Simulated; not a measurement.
## C5H9O, SMILES C[C](O)C1CC1: a single point in a Gaussian basis

Computed with an electronic-structure code, Python API.

`energy_c5h9o.py`
```python
'''Electronic structure of the C5H9O molecule.'''

from pathlib import Path

import dft as az
import numpy as np

geometry_ang = [
    ('C', [1.8955, 0.5143, -0.1554]),
    ('C', [0.6764, -0.2945, -0.5946]),
    ('O', [1.0194, -1.6314, -0.8513]),
    ('C', [-0.4592, -0.2047, 0.4276]),
    ('C', [-1.8414, -0.4315, -0.161]),
    ('C', [-1.3985, 0.9715, 0.22]),
    ('H', [2.2907, 0.1319, 0.81]),
    ('H', [2.6891, 0.4395, -0.9278]),
    ('H', [1.6173, 1.5828, -0.0378]),
    ('H', [1.3254, -2.0278, 0.0066]),
    ('H', [-0.3202, -0.5441, 1.4766]),
    ('H', [-2.5743, -0.8789, 0.5432]),
    ('H', [-1.8817, -0.6086, -1.2576]),
    ('H', [-1.8658, 1.3556, 1.1511]),
    ('H', [-1.1727, 1.6258, -0.6497]),
]
geometry = az.Crystal.molecule()
for symbol, xyz in geometry_ang:
    geometry = geometry.atom(symbol, xyz)

model = (
    geometry.calculation()
    .basis(gaussian='6-31G*')
    .functional('PBE0', dispersion='d4')
    .spin('collinear', total=1)
    .forces()  # minus the gradient of the free energy
    .orbitals()
)
out = model.run(threads=1, runs_dir='runs')
r = out.report

print('reference energy %16.6f eV' % r['reference_energy_ev'])
print('total energy     %16.6f eV' % r['free_energy_ev'])
print('occupied orbitals outside the frozen core (up, down):', r['n_occupied'], ' frozen:', r['n_frozen'], ' virtual:', r['n_virtual'])

symbols = [site.symbol for site in geometry.cartesian_sites]
forces = np.array(r['forces_ev_ang'])
print('largest force', round(float(np.linalg.norm(forces, axis=1).max()), 4), 'eV/A, rms', round(float(np.sqrt((forces ** 2).mean())), 4))

charges = r['charge_distribution']
dipole = np.array(charges['dipole_moment_e_ang']) * 4.803205
print('dipole (D): {:.3f} {:.3f} {:.3f}, length {:.3f}'.format(*dipole, np.linalg.norm(dipole)))
print('atom  Mulliken   Lowdin')
for symbol, m, l in zip(symbols, charges['mulliken_charges_e'], charges['lowdin_charges_e']):
    print(f'{symbol:4s} {m:9.3f} {l:8.3f}')

lines = Path(r['orbitals_path']).read_text().splitlines()
field_of = lambda key: [line.split('=')[1].strip() for line in lines if line.startswith(key)]
orbitals = [(27.211386 * float(e), s, float(n)) for e, s, n in zip(field_of('Ene='), field_of('Spin='), field_of('Occup='))]
homo = max(e for e, _, n in orbitals if n > 0.5)
lumo = min(e for e, _, n in orbitals if n < 0.5)
print(f'HOMO {homo:.3f} eV, LUMO {lumo:.3f} eV, gap {lumo - homo:.3f} eV')
```

Output of `python energy_c5h9o.py`:
```text
reference energy     -7367.088582 eV
total energy         -7367.332663 eV
occupied orbitals outside the frozen core (up, down): [24, 23]  frozen: 0  virtual: [84, 85]
largest force 3.8169 eV/A, rms 0.7948
dipole (D): 0.297 0.389 1.979, length 2.039
atom  Mulliken   Lowdin
C       -0.558   -0.364
C        0.271   -0.037
O       -0.627   -0.266
C       -0.201   -0.228
C       -0.361   -0.257
C       -0.368   -0.263
H        0.165    0.130
H        0.188    0.134
H        0.181    0.133
H        0.403    0.304
H        0.175    0.144
H        0.176    0.139
H        0.194    0.148
H        0.177    0.139
H        0.186    0.144
HOMO -6.359 eV, LUMO -1.352 eV, gap 5.008 eV
```

What to keep in mind:
- Total energies depend on the basis set; only differences at equal settings carry meaning.
- The geometry is a force-field or estimated start, not a minimum of this method, and the basis set is short of its limit.
- The Löwdin charges here are taken after orthogonalising the functions within each atom; they differ from plain Löwdin charges, and their signs can be unphysical.
- Total less reference energy is the dispersion correction.
- Levels such as HOMO and LUMO are orbital energies: with these approximate functionals they aren't the ionisation energy and electron affinity, and their gap isn't the fundamental gap.
- Run time: 8.5 s on 1 thread of Arm Neoverse V2, with other jobs on the host, peak memory 0.39 GiB.
